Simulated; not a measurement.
Input (CCSD(T)/6-31G*):

Input:
```yaml
crystal:
  periodic: [false, false, false]
  atoms:
    - {symbol: Na, position_ang: [-0.00000000, -0.00000000, -2.00393830]}
    - {symbol: Na, position_ang: [0.00000000, 0.00000000, 2.00393830]}
basis:
  gaussian:
    orbitals: 6-31G*
total_charge: 1
magnetization: {spin_polarized: true, initial_magnetization: 1}
correlation: {method: ccsd_t, electrons: outside_noble_gas}
```

Output:

```
Functional definition: HF
integrals: 0.01 GiB planned
318 factors; integrals over basis functions are off by at most 4.8e-4 eV
mean field: 0.06 GiB planned
mean field evaluation 1: about -8803.6477 eV, gradient 1.7e0 eV
mean field evaluation 2: about -8803.6489 eV, gradient 1.7e0 eV
mean field evaluation 4: about -8803.8334 eV, gradient 1.2e-1 eV
mean field evaluation 8: about -8803.8335 eV, gradient 6.4e-5 eV
mean field evaluation 16: about -8801.8253 eV, gradient 6.5e-1 eV
mean field evaluation 32: about -8801.9924 eV, gradient 3.7e0 eV
mean field -8803.83353108 eV, -323.5349148146 hartree, gradient 2.4e-6 eV, S^2 0.750024; 3 other end points of the search recorded, 0 dependent functions left out
determinant -8803.83353108 eV, -323.5349148146 hartree, with singles and doubles -8803.83353108 eV, -323.5349148146 hartree
determinant -8801.84965625 eV, -323.4620087594 hartree, with singles and doubles -8801.84965626 eV, -323.4620087597 hartree
determinant -8800.91364456 eV, -323.4276109642 hartree, with singles and doubles -8800.91364456 eV, -323.4276109642 hartree
determinant -8800.39895625 eV, -323.4086965175 hartree, with singles and doubles -8800.39895623 eV, -323.4086965166 hartree
10 core orbitals not correlated
reference -8803.83353108 eV, -323.5349148146 hartree; 1, 0 occupied and 27, 28 virtual orbitals, 318 factors
second order 0.00000000 eV of doubles, -0.00000000 eV of singles
coupled cluster: 0.05 GiB planned
cycle   1  -0.00000000 eV  change  -1.6e-14 eV  update   1.2e-8
perturbative correction 0.00000000 eV, 0.0000000000 hartree
Total energy: -8803.83353108 eV, -323.5349148146 hartree
```
